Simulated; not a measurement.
The gradient vanishes at this geometry of [water]+.

```xyz
3

O      0.1975     0.1875    -0.2865
H     -0.7211     0.4173     0.0487
H      0.5236    -0.6048     0.2378
```
Charge +1, spin multiplicity 2.

Q: Minimum or saddle, according to frozen-core MP2/cc-pVDZ, unrestricted?

A: Minimum. Harmonic wavenumbers (cm⁻¹): 1472, 3425, 3501. At this point <S²> of the reference = 0.76.
